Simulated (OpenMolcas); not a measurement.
# B2H5Cl (diborane mono Cl) at MCPF/Ahlrichs_VTZ, part 2 of 2

OpenMolcas 26.06.

## Step 3: The distorted shape at the same level

job.input

```
&GATEWAY
  Coord
  8
  bohr
  B     -1.58328247     0.48132269    -0.33358201
  Cl    -0.37983495    -1.54188424     4.07075353
  H     -3.71215343     1.05383412    -0.58510456
  H     -0.02503320     2.37662351    -0.95167364
  B      0.73376743     0.97622307    -2.84733350
  H      0.05599825     1.88263020    -4.74947513
  H      2.85785738     0.41083591    -2.61404681
  H     -0.75533676    -0.91881319    -2.26622382
  Basis
  Ahlrichs_VTZ
  Group
  NoSym

&SEWARD

&SCF
  PrOrbitals
  1

&MOTRA
  Frozen
  7

&GUGA
  Electrons
  18
  Spin
  1
  Inactive
  9
  Active
  0
  CIAll
  1

&CPF
  MCPF
```

Started as:

```
export MOLCAS_MEM=1860
pymolcas job.input > job.log
```

Standard output:

```text
--- Start Module: gateway ---

                                              &GATEWAY

                       available to each process: 1.9 GB of memory, 1 thread

++    Symmetry information:
      ---------------------

                    Character Table for C1

                             E
                    a        1  x, y, xy, Rz, z, xz, Ry, yz, Rx, I
--

++    Basis set information:
      ----------------------

      Basis set label: B.AHLRICHS_VTZ.........

      Electronic valence basis set:
      ------------------
      Associated Effective Charge   5.000000 au
      Associated Actual Charge      5.000000 au
      Nuclear Model: Point charge

      Shell  nPrim  nBasis  Cartesian Spherical Contaminant
         s      10       6        X
         p       6       3        X

      Basis set label: CL.AHLRICHS_VTZ.........

      Electronic valence basis set:
      ------------------
      Associated Effective Charge  17.000000 au
      Associated Actual Charge     17.000000 au
      Nuclear Model: Point charge

      Shell  nPrim  nBasis  Cartesian Spherical Contaminant
         s      12       7        X
         p       9       5        X

      Basis set label: H.AHLRICHS_VTZ.........

      Electronic valence basis set:
      ------------------
      Associated Effective Charge   1.000000 au
      Associated Actual Charge      1.000000 au
      Nuclear Model: Point charge

      Shell  nPrim  nBasis  Cartesian Spherical Contaminant
         s       5       3        X

      Basis set label: B.AHLRICHS_VTZ.........

      Electronic valence basis set:
      ------------------
      Associated Effective Charge   5.000000 au
      Associated Actual Charge      5.000000 au
      Nuclear Model: Point charge

      Shell  nPrim  nBasis  Cartesian Spherical Contaminant
         s      10       6        X
         p       6       3        X

      Basis set label: H.AHLRICHS_VTZ.........

      Electronic valence basis set:
      ------------------
      Associated Effective Charge   1.000000 au
      Associated Actual Charge      1.000000 au
      Nuclear Model: Point charge

      Shell  nPrim  nBasis  Cartesian Spherical Contaminant
         s       5       3        X
--

++    Molecular structure info:
      -------------------------

                    ************************************************
                    **** Cartesian Coordinates / bohr, angstrom ****
                    ************************************************

     Center  Label                x              y              z                     x              y              z
        1      B1              -1.583282       0.481323      -0.333582             -0.837837       0.254705      -0.176524
        2      CL2             -0.379835      -1.541884       4.070754             -0.201000      -0.815930       2.154150
        3      H3              -3.712153       1.053834      -0.585105             -1.964387       0.557665      -0.309624
[... 4 lines of this table left out ...]
        8      H8              -0.755337      -0.918813      -2.266224             -0.399707      -0.486215      -1.199234

                    ***************************************
                    *    InterNuclear Distances / bohr    *
                    ***************************************

               1 B1            2 CL2           3 H3            4 H4            5 B5            6 H6
    1 B1       0.000000
    2 CL2      4.993979        0.000000
    3 H3       2.218812        6.286423        0.000000
    4 H4       2.530285        6.380075        3.934336        0.000000
    5 B5       3.454359        7.445865        4.988979        2.475970        0.000000
    6 H6       4.914368        9.471731        5.676958        3.830652        2.213388        0.000000
    7 H7       4.992916        7.679995        6.906164        3.865083        2.210394        3.817938
    8 H8       2.526060        6.378597        3.931954        3.622332        2.479170        3.830520

               7 H7            8 H8
    7 H7       0.000000
    8 H8       3.865762        0.000000

                    *******************************************
                    *    InterNuclear Distances / angstrom    *
                    *******************************************

               1 B1            2 CL2           3 H3            4 H4            5 B5            6 H6
    1 B1       0.000000
    2 CL2      2.642700        0.000000
    3 H3       1.174144        3.326632        0.000000
    4 H4       1.338969        3.376190        2.081961        0.000000
    5 B5       1.827968        3.940182        2.640054        1.310227        0.000000
    6 H6       2.600572        5.012224        3.004117        2.027094        1.171275        0.000000
    7 H7       2.642137        4.064078        3.654584        2.045314        1.169690        2.020366
    8 H8       1.336733        3.375408        2.080701        1.916855        1.311920        2.027024

               7 H7            8 H8
    7 H7       0.000000
    8 H8       2.045673        0.000000

[... 80 lines left out ...]
      Nuclear repulsion energy =   67.90990003
[... 40 lines left out ...]
++ Convergence information
                                   SCF        iterations: Energy and convergence statistics
[... 16 lines left out ...]
       Convergence after  12 Iterations
[... 3 lines left out ...]
 *                                             SCF/KS-DFT Program, Final results                                             *
 *                                                       Final Results                                                       *
[... 74 lines left out ...]
      Dipole Moment (debye):
[... 20 lines left out ...]
      *** WARNING: Default frozen orbitals is overwritten by user input.
[... 17 lines left out ...]
      Nuclear repulsion energy =   67.90990003
[... 103 lines left out ...]
      Nuclear repulsion energy =   67.90990003
[... 47 lines left out ...]
      INTERNAL CONFIGURATIONS

      NUMBER OF VALENCE STATES               1
      NUMBER OF DOUBLET COUPLED SINGLES      9
      NUMBER OF TRIPLET COUPLED DOUBLES     36
      NUMBER OF SINGLET COUPLED DOUBLES     45

      FULL-SPACE CONFIGURATIONS (FORMAL)

      NUMBER OF VALENCE STATES               1
      NUMBER OF DOUBLET COUPLED SINGLES    459
      NUMBER OF TRIPLET COUPLED DOUBLES  45900
      NUMBER OF SINGLET COUPLED DOUBLES  59670

      FULL-SPACE CONFIGURATIONS (REAL)

      NUMBER OF VALENCE STATES               1
      NUMBER OF DOUBLET COUPLED SINGLES    459
      NUMBER OF TRIPLET COUPLED DOUBLES  45900
      NUMBER OF SINGLET COUPLED DOUBLES  59670

      FORMAL NUMBER OF CONFIGURATIONS  106030
        REAL NUMBER OF CONFIGURATIONS  106030
  NUMBER OF TWO-ELECTRON INTEGRALS:              1675365

      STATISTICS FOR INTEGRALS, FIRST ENTRY 10**3-10**4

               0         0         1        33      2221
           17828    163526    354842    392903    395947
          234684     94794     16517         0         0
               0         0         0         0         0

      REFERENCE ENERGY     -511.66029095
  ITER      TOTAL ENERGY          CORR ENERGY           DECREASE
   1        -511.66029095           0.00000000        -511.66029095
   2        -511.87806105          -0.21777010          -0.21777010
   3        -511.89184326          -0.23155231          -0.01378221
[... 6 lines of this table left out ...]
  10        -511.89607633          -0.23578538          -0.00000091

     CALCULATION CONVERGED

     FINAL MCPF ENERGY         -511.89607633
     FINAL CORRELATION ENERGY   -0.23578538  REFERENCE ENERGY    -511.66029095
     SUM OF SQUARED CPX(BAR)    0.1733

     FIRST ORDER RELATIVISTIC CORRECTIONS
     MASS-VELOCITY               0.00000000
     1-EL DARWIN CONTACT         0.00000000
     TOTAL REL. CORRECTION       0.00000000
     TOTAL REL. ENERGY        -511.89607633

      PRINTOUT OF CI-COEFFICIENTS LARGER THAN      0.05

      WAVE FUNCTION NOT NORMALIZED

      CONFIGURATION      1   COEFFICIENT  1.000000   REFERENCE

      ORBITALS       0  0  1  2  3  4  5  6  7  8  9
      OCCUPATION     0  0  2  2  2  2  2  2  2  2  2
      SPIN-COUPLING  0  0  3  3  3  3  3  3  3  3  3
      SYMMETRY       0  0  1  1  1  1  1  1  1  1  1

      CONFIGURATION    308   COEFFICIENT -0.130167   DOUBLET

      ORBITALS       0 10  1  2  3  4  5  6  7  8  9
      OCCUPATION     0  1  2  2  2  2  2  2  1  2  2
      SPIN-COUPLING  0  1  3  3  3  3  3  3  2  3  3
      SYMMETRY       0  1  1  1  1  1  1  1  1  1  1

      CONFIGURATION  99911   COEFFICIENT -0.120430   SINGLET

      ORBITALS       0 10  1  2  3  4  5  6  7  8  9
      OCCUPATION     0  2  2  2  2  2  2  2  0  2  2
      SPIN-COUPLING  0  3  3  3  3  3  3  3  0  3  3
      SYMMETRY       0  1  1  1  1  1  1  1  1  1  1

++    Molecular orbitals:
      -------------------

      Title:  MCPF natural orbitals

      Molecular orbitals for symmetry species 1: a

          Orbital            1         2         3         4         5         6         7         8         9        10
          Occ. No.          2.0000    2.0000    2.0000    2.0000    2.0000    2.0000    2.0000    1.9915    1.9854    1.9846

        1 B1     1s        -0.0000   -0.0000   -0.0000    0.0000    0.0000   -0.3152   -0.0008   -0.0023    0.0004    0.0000
[... 65 lines of this table left out ...]
       67 H8     *s        -0.0001   -0.0015    0.0000   -0.0003    0.0002    0.0029   -0.0027   -0.0025   -0.0187    0.0391

          Orbital           11        12        13        14        15        16        17        18        19        20
          Occ. No.          1.9781    1.9701    1.9673    1.9629    1.9551    1.8974    0.1031    0.0287    0.0236    0.0219

        1 B1     1s         0.0333    0.0285   -0.0270    0.0099   -0.0001    0.0170   -0.0311    0.0001   -0.0366    0.0319
[... 65 lines of this table left out ...]
       67 H8     *s        -0.0073    0.0073    0.0016   -0.0582    0.0499    0.0363   -0.0877   -0.0345   -0.0185   -0.0242

          Orbital           21        22        23        24        25        26        27        28        29        30
          Occ. No.          0.0182    0.0167    0.0159    0.0129    0.0124    0.0106    0.0078    0.0065    0.0047    0.0041

        1 B1     1s        -0.0038   -0.0439   -0.0013   -0.0000   -0.0048    0.0001    0.0132   -0.0193   -0.0003   -0.0314
[... 65 lines of this table left out ...]
       67 H8     *s         0.0534    0.0872    0.0201    0.0385   -0.0769   -0.1858   -0.0918    0.2530    0.1754   -0.0815

          Orbital           31        32        33        34        35        36        37        38        39        40
          Occ. No.          0.0039    0.0033    0.0028    0.0016    0.0012    0.0010    0.0010    0.0008    0.0008    0.0006

        1 B1     1s        -0.0201    0.0001   -0.0103    0.0355    0.0058    0.0001   -0.0079   -0.0477   -0.0000   -0.0408
[... 65 lines of this table left out ...]
       67 H8     *s         0.0277    1.2090    0.3628   -0.1305    0.4215   -0.9105   -1.1111    1.0892    0.9350   -0.2052

          Orbital           41        42        43        44        45        46        47        48        49        50
          Occ. No.          0.0005    0.0004    0.0004    0.0004    0.0002    0.0002    0.0002    0.0002    0.0002    0.0001

        1 B1     1s         0.0009    0.0003    0.0523   -0.0140    0.0010   -0.0331    0.0516    0.0002    0.0091    0.0228
[... 65 lines of this table left out ...]
       67 H8     *s        -0.3678    0.4841   -0.6868    0.9430    0.6115   -0.5216    0.4660   -0.0181   -0.3244    0.7762

          Orbital           51        52
          Occ. No.          0.0001    0.0001

        1 B1     1s         0.0000    0.0102
[... 65 lines of this table left out ...]
       67 H8     *s         3.3630    0.6242
--

++    Molecular charges:
      ------------------

      Mulliken charges per centre and basis function type
      ---------------------------------------------------

                B1      CL2     H3      H4      B5      H6      H7      H8
      1s       0.5163  0.2712  0.2604  0.2541  0.5164  0.2632  0.2641  0.2542
      2s       0.8619  0.6562  0.0000  0.0000  0.8615  0.0000  0.0000  0.0000
      2px      0.4314  1.1019  0.0000  0.0000  0.4296  0.0000  0.0000  0.0000
[... 12 lines of this table left out ...]
      N-E     -0.0009 -0.2449  0.0930  0.0708 -0.1374  0.0741  0.0746  0.0709

      Total electronic charge=   32.000000

      Total            charge=    0.000000
--

++    Molecular properties:
      ---------------------

      Dipole Moment (debye):
      Origin of the operator (angstrom)=   -0.2067   -0.2818    0.8197
                   X= -3.8685E-01               Y=  1.5352E+00               Z= -3.6299E+00           Total=  3.9602E+00
      Quadrupole Moment (debye*angstrom):
      Origin of the operator (angstrom)=   -0.2067   -0.2818    0.8197
                  XX= -2.9707E+01              XY= -4.8817E-02              XZ=  8.9324E-01              YY= -2.8202E+01
                  YZ= -2.8163E-01              ZZ= -2.8117E+01
      In traceless form (debye*angstrom)
                  XX= -1.5473E+00              XY= -7.3226E-02              XZ=  1.3399E+00              YY=  7.0963E-01
                  YZ= -4.2245E-01              ZZ=  8.3764E-01
--

--- Stop Module: cpf /rc=_RC_ALL_IS_WELL_ ---
--- Module cpf spent 4 seconds ---

.##################.
.# Happy landing! #.
.##################.

    Timing: Wall=8.46 User=6.92 System=1.18
```

Run time: 9 s. Hardware: 1 thread of Intel Xeon Platinum 8375C at 2.90GHz (Ice Lake), shared host; peak memory 0.41 GiB.

## Step 4: Outcome

This closing draws on all 2 parts.

Level: MCPF/Ahlrichs_VTZ, 7 core orbitals frozen.

| quantity | value |
| --- | --- |
| first shape: total energy | -511.96722 Eh |
| first shape: dipole moment (mean-field density) | 1.83 D |
| first shape: HOMO energy (Hartree–Fock orbitals) | -12.21 eV |
| first shape: LUMO energy (Hartree–Fock orbitals) | 2.18 eV |
| first shape: HOMO–LUMO gap (Hartree–Fock orbitals) | 14.39 eV |
| first shape: correlation energy (7 core orbitals frozen) | -224.1 mEh |
| distorted shape: total energy | -511.89608 Eh |
| distorted shape: dipole moment (mean-field density) | 6.18 D |
| distorted shape: HOMO energy (Hartree–Fock orbitals) | -11.01 eV |
| distorted shape: LUMO energy (Hartree–Fock orbitals) | 0.37 eV |
| distorted shape: HOMO–LUMO gap (Hartree–Fock orbitals) | 11.38 eV |
| distorted shape: correlation energy (7 core orbitals frozen) | -235.8 mEh |
| energy change with the B1–Cl2 bond stretched from 1.762 to 2.643 Å | 1.936 eV |

In words: With the B1–Cl2 bond stretched from 1.762 to 2.643 Å the energy rises by 1.94 eV (45 kcal/mol). The first shape isn't relaxed at this level, so the change isn't measured from a minimum. Mulliken charges (first shape) of the mean-field density run from -0.15 on Cl2 to +0.10 on B1; they depend strongly on the basis. Mulliken charges (distorted shape) of the mean-field density run from -0.45 on Cl2 to +0.20 on B1.
